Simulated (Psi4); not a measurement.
**P2H4, step by step**

Wanted: a structure relaxation (PBEh-3c/def2-mSVP), then vibrational wavenumbers, then a single-point energy (CCSD(T)/cc-pVTZ) of P2H4. 

The calculation is run with Psi4 1.11.

### Step 1. The structure to begin with

P2H4: 6 atoms, total charge 0, spin state singlet. The coordinates come from a GFN2-xTB relaxation. The run starts from this shape.

Bond lengths: P1–P2 2.153 Å, P1–H3 1.396 Å, P1–H4 1.395 Å, P2–H5 1.396 Å, P2–H6 1.397 Å. Angles: P1–P2–H5 94.0°, P1–P2–H6 93.9°, P2–P1–H3 93.7°, P2–P1–H4 93.8°, H5–P2–H6 92.1°, H3–P1–H4 92.1°.

### Step 2. A structure relaxation at PBEh-3c/def2-mSVP (density fitting) (run 1)

input.in reads:

```
memory 1.6 GB

molecule {
  0 1
  P     -0.283120    -0.174900    -1.025310
  P      0.283570     0.173040     1.022920
  H     -1.638040     0.064280    -0.786220
  H     -0.441740    -1.549570    -0.845880
  H      1.639250    -0.062150     0.789640
  H      0.440080     1.549300     0.844850
}

set {
  reference rks
  geom_maxiter 60
}

e, wfn = optimize("pbeh-3c", return_wfn=True)
```

Run with:

```bash
$ psi4 input.in input.out -n 1
```

input.out:

```text
[...]
  Running in c1 symmetry.
[...]
  Nuclear repulsion =   91.209731348264143
[...]
  Multiplicity = 1
[...]
  Nalpha       = 17
  Nbeta        = 17
[...]
    Number of basis functions: 44
[...]
   @DF-RKS iter   1:  -684.25251981380222   -2.40236e-01   4.76344e-03 DIIS/ADIIS
[...]
   @DF-RKS iter   6:  -684.28481761058072    3.41061e-13   4.88570e-09 DIIS
[...]
    Orbital Energies [Eh]
    ---------------------
    Doubly Occupied:
       1A    -77.740520     2A    -77.740488     3A     -6.819312
       4A     -6.819272     5A     -4.909953     6A     -4.909835
       7A     -4.909815     8A     -4.909782     9A     -4.906315
      10A     -4.906276    11A     -0.763629    12A     -0.658163
      13A     -0.468100    14A     -0.418382    15A     -0.391517
      16A     -0.372399    17A     -0.280512
[...]
  @DF-RKS Final Energy:  -684.28481761058072
   => Energetics <=
    Nuclear Repulsion Energy =             88.4188314006002258
    One-Electron Energy =               -1122.1494528835717119
    Two-Electron Energy =                 377.2184507531110285
    DFT Exchange-Correlation Energy =     -27.7755536781825931
    Empirical Dispersion Energy =           0.0029067974622619
    VV10 Nonlocal Energy =                  0.0000000000000000
    Total Energy =                       -684.2848176105807170
[...]
 Multipole Moments:
 ------------------------------------------------------------------------------------
     Multipole            Electronic (a.u.)      Nuclear  (a.u.)        Total (a.u.)
 ------------------------------------------------------------------------------------
 L = 1.  Multiply by 2.5417464519 to convert [e a0] to [Debye]
 Dipole X            :          0.0026530           -0.0033233           -0.0006704
 Dipole Y            :         -0.0035702            0.0044678            0.0008976
 Dipole Z            :         -0.0000848            0.0001198            0.0000349
 Magnitude           :                                                    0.0011208
[...]
  -Total Gradient:
     Atom            X                  Y                   Z
    ------   -----------------  -----------------  -----------------
       1        0.000001382590    -0.000001577255     0.000022041667
       2        0.000000025996    -0.000001005683    -0.000020639160
       3        0.000004697786     0.000000665817    -0.000011314981
       4        0.000001205921     0.000005714730     0.000008258167
       5       -0.000005760958     0.000000830278    -0.000008768038
       6       -0.000001599740    -0.000004563104     0.000010423554
[...]
    Final optimized geometry and variables:
    Molecular point group: c1
    Full point group: C1
    Geometry (in Angstrom), charge = 0, multiplicity = 1:
    P           -0.304305903829    -0.188367346132    -1.059720399153
    P            0.304417680823     0.188217074959     1.059716370138
    H           -1.676770781217     0.058287276099    -0.815847785227
    H           -0.461750589045    -1.582772462855    -0.873128507508
    H            1.677460324776    -0.054149539346     0.814794094986
    H            0.457625772594     1.583253051115     0.874306022550
    Psi4 run time: 0:00:31.72
[...]
```

Standard output:

```text
Optimizer: Optimization complete!
```

It took 34 s on 1 thread of Intel Xeon Platinum 8259CL at 2.50GHz (Skylake/Cascade Lake), shared host; peak memory 0.4 GiB.

Steps, from the record of the run:

| step | energy from the first frame kept (eV) | largest force (eV/Å) |
| --- | --- | --- |
| 0 | 0.0000 | 1.1956 |
| 1 | -0.0645 | 0.3940 |
| 2 | -0.0712 | 0.0820 |
| 3 | -0.0716 | 0.0080 |
| 4 | -0.0716 | 0.0011 |

After the run. Bond lengths: P1–P2 2.237 Å, P1–H3 1.416 Å, P1–H4 1.416 Å, P2–H5 1.416 Å, P2–H6 1.416 Å. Angles: P1–P2–H5 94.1°, P1–P2–H6 94.1°, P2–P1–H3 94.1°, P2–P1–H4 94.1°, H5–P2–H6 92.4°, H3–P1–H4 92.4°.

### Step 3. Vibrational wavenumbers at PBEh-3c/def2-mSVP (density fitting) (run 2)

input.inp reads:

```
memory 1.6 GB

molecule geom {
  0 1
  P
  P 1 2.237046
  H 1 1.415617 2 94.08683
  H 1 1.415617 3 92.35503 2 94.2657
  H 2 1.415618 1 94.08219 3 -179.81936
  H 2 1.415618 5 92.35477 1 -94.26845
  units angstrom
  symmetry c1
}

set {
  t 600.0
  rotational_symmetry_number 2
}

freq("pbeh-3c")
```

Run with:

```bash
$ psi4 input.inp input.out -n 1
```

input.out:

```text
[...]
  Running in c1 symmetry.
[...]
  Nuclear repulsion =   88.418818946748360
[...]
  Multiplicity = 1
[...]
  Nalpha       = 17
  Nbeta        = 17
[...]
    Number of basis functions: 44
[...]
   @DF-RKS iter   1:  -684.25669581117779   -3.59594e-01   4.61464e-03 DIIS/ADIIS
[...]
   @DF-RKS iter   8:  -684.28481734620050   -8.75389e-12   5.40088e-09 DIIS
[...]
    Orbital Energies [Eh]
    ---------------------
    Doubly Occupied:
       1A    -77.740520     2A    -77.740488     3A     -6.819312
       4A     -6.819272     5A     -4.909953     6A     -4.909835
       7A     -4.909815     8A     -4.909782     9A     -4.906315
      10A     -4.906276    11A     -0.763629    12A     -0.658163
      13A     -0.468100    14A     -0.418382    15A     -0.391517
      16A     -0.372399    17A     -0.280512
[...]
  @DF-RKS Final Energy:  -684.28481734620050
   => Energetics <=
    Nuclear Repulsion Energy =             88.4188113598418539
    One-Electron Energy =               -1122.1494104076498388
    Two-Electron Energy =                 377.2184281570891358
    DFT Exchange-Correlation Energy =     -27.7755532605874400
    Empirical Dispersion Energy =           0.0029068051058502
    VV10 Nonlocal Energy =                  0.0000000000000000
    Total Energy =                       -684.2848173462004979
[...]
 Multipole Moments:
 ------------------------------------------------------------------------------------
     Multipole            Electronic (a.u.)      Nuclear  (a.u.)        Total (a.u.)
 ------------------------------------------------------------------------------------
 L = 1.  Multiply by 2.5417464519 to convert [e a0] to [Debye]
 Dipole X            :         -0.0033074            0.0038461            0.0005387
 Dipole Y            :         -0.0034569            0.0040281            0.0005713
 Dipole Z            :          0.0000395           -0.0000371            0.0000024
 Magnitude           :                                                    0.0007852
[...]
  -Total Gradient:
     Atom            X                  Y                   Z
    ------   -----------------  -----------------  -----------------
       1        0.000073432041     0.000087316862     0.000020941322
       2       -0.000015366943    -0.000024381577    -0.000019785110
       3        0.000000449186    -0.000007954223    -0.000039312077
       4        0.000003193296    -0.000001400453     0.000039035826
       5       -0.000001199040    -0.000050828735     0.000084262114
       6       -0.000060412369    -0.000002647683    -0.000085143237
[...]
  ==> Harmonic Vibrational Analysis <==
[...]
  Freq [cm^-1]                 103.0999            461.8984            671.7457
[...]
  IR activ [km/mol]            13.4996              0.0000             17.4820
[...]
  Freq [cm^-1]                 682.3710            912.4648            971.2992
[...]
  IR activ [km/mol]             9.8004              0.0000              0.0000
[...]
  Freq [cm^-1]                1157.4895           1163.2476           2477.2257
[...]
  IR activ [km/mol]             0.0000             20.8540              0.0003
[...]
  Freq [cm^-1]                2479.7419           2484.1940           2493.1581
[...]
  IR activ [km/mol]             0.0003             78.1236             111.4842
[...]
  Total E_0, Enthalpy at 0 [K]                                                         -684.24823494 [Eh]
[...]
  Total H, Enthalpy at  600.00 [K]                                                     -684.23458831 [Eh]
[...]
  Total G, Gibbs energy at  600.00 [K]                                                 -684.30812347 [Eh]
[...]
```

Standard output:

```text
Warning: used thermodynamics relations inappropriate for low-frequency modes: ['103.0999' '461.8984']
```

It took 2.8 min on 1 thread of Intel Xeon Platinum 8259CL at 2.50GHz (Skylake/Cascade Lake), shared host; peak memory 0.39 GiB.

### Step 4. A single-point energy at CCSD(T)/cc-pVTZ (run 3)

h4p2.py reads:

```python
import psi4

psi4.set_memory(1600000000)
psi4.set_num_threads(1)
psi4.core.set_output_file('output.dat', False)

m = psi4.geometry("""
0 1
P     -0.304102    -0.189212    -1.060806
P      0.304622     0.187372     1.058631
H     -1.676566     0.057443    -0.816933
H     -0.461546    -1.583617    -0.874214
H      1.677665    -0.054994     0.813709
H      0.457830     1.582408     0.873221
""")

options = {'reference': 'rhf', 'scf_type': 'pk', 'freeze_core': True}
psi4.set_options(options)

energy_value, wavefunction = psi4.energy("ccsd(t)/cc-pVTZ", return_wfn=True)
print(f'total energy {energy_value:.8f} hartree = {energy_value * 27.211386:.5f} eV')
```

Run with:

```bash
$ python h4p2.py
```

output.dat:

```text
[...]
  Running in c1 symmetry.
[...]
  Nuclear repulsion =   88.418827789140167
[...]
  Multiplicity = 1
[...]
  Nalpha       = 17
  Nbeta        = 17
[...]
    Number of basis functions: 124
[...]
   @RHF iter   1:  -683.77937375922829   -4.06561e-01   1.79160e-03 ADIIS/DIIS
[...]
   @RHF iter  10:  -683.82493592880223   -1.03455e-11   3.13722e-09 DIIS
[...]
    Orbital Energies [Eh]
    ---------------------
    Doubly Occupied:
       1A    -79.951531     2A    -79.951529     3A     -7.494087
       4A     -7.493943     5A     -5.387237     6A     -5.387201
       7A     -5.387199     8A     -5.386946     9A     -5.386243
      10A     -5.386110    11A     -0.903676    12A     -0.780068
      13A     -0.552863    14A     -0.499886    15A     -0.458554
      16A     -0.446991    17A     -0.339785
[...]
  @RHF Final Energy:  -683.82493592880223
   => Energetics <=
    Nuclear Repulsion Energy =             88.4188277891401668
    One-Electron Energy =               -1122.0998293746868057
    Two-Electron Energy =                 349.8560656567444767
    Total Energy =                       -683.8249359288022333
[...]
 Multipole Moments:
 ------------------------------------------------------------------------------------
     Multipole            Electronic (a.u.)      Nuclear  (a.u.)        Total (a.u.)
 ------------------------------------------------------------------------------------
 L = 1.  Multiply by 2.5417464519 to convert [e a0] to [Debye]
 Dipole X            :          0.0028647           -0.0033216           -0.0004569
 Dipole Y            :         -0.0038579            0.0044688            0.0006110
 Dipole Z            :         -0.0000951            0.0001208            0.0000257
 Magnitude           :                                                    0.0007634
[...]
      * MP2 total energy                      = -684.144338283937259
[...]
      * CCSD total energy                     = -684.188206808153495
[...]
      * CCSD(T) total energy                  = -684.203592909022063
```

Standard output:

```text
total energy -684.20359291 hartree = -18618.12807 eV
```

Run time: 2.1 min. Hardware: 1 thread of Intel Xeon Platinum 8259CL at 2.50GHz (Skylake/Cascade Lake), shared host; peak memory 1.5 GiB.

### Step 5. Summary of results

```
                                                                        quantity             value
                               run 1, PBEh-3c/def2-mSVP: total energy at the end     -684.28482 Eh
                                         run 1, PBEh-3c/def2-mSVP: dipole moment            0.00 D
                                           run 1, PBEh-3c/def2-mSVP: HOMO energy          -7.63 eV
                                           run 1, PBEh-3c/def2-mSVP: LUMO energy           0.71 eV
                                         run 1, PBEh-3c/def2-mSVP: HOMO–LUMO gap           8.34 eV
                            run 2, PBEh-3c/def2-mSVP: lowest harmonic wavenumber          103 cm⁻¹
                           run 2, PBEh-3c/def2-mSVP: highest harmonic wavenumber         2493 cm⁻¹
                                     run 2, PBEh-3c/def2-mSVP: zero-point energy       96.0 kJ/mol
run 2, PBEh-3c/def2-mSVP: ideal-gas entropy at 600 K (symmetry number 2 as used)  76.9 cal/(mol K)
                                            run 3, CCSD(T)/cc-pVTZ: total energy     -684.20359 Eh
                     run 3, CCSD(T)/cc-pVTZ: HOMO energy (Hartree–Fock orbitals)          -9.25 eV
                     run 3, CCSD(T)/cc-pVTZ: LUMO energy (Hartree–Fock orbitals)           3.13 eV
                   run 3, CCSD(T)/cc-pVTZ: HOMO–LUMO gap (Hartree–Fock orbitals)          12.37 eV
            run 3, CCSD(T)/cc-pVTZ: correlation energy (10 core orbitals frozen)        -378.7 mEh
                                          run 3, CCSD(T)/cc-pVTZ: (T) correction        -15.39 mEh
                                           run 3, CCSD(T)/cc-pVTZ: T1 diagnostic             0.014
```

**Reading.** The optimisation (run 1, PBEh-3c/def2-mSVP) took 5 steps and changed the energy by -0.072 eV. All 12 modes (run 2, PBEh-3c/def2-mSVP) are real, so the shape is a minimum at this level. The triples (run 3, CCSD(T)/cc-pVTZ) make up 4.1 % of the correlation energy.
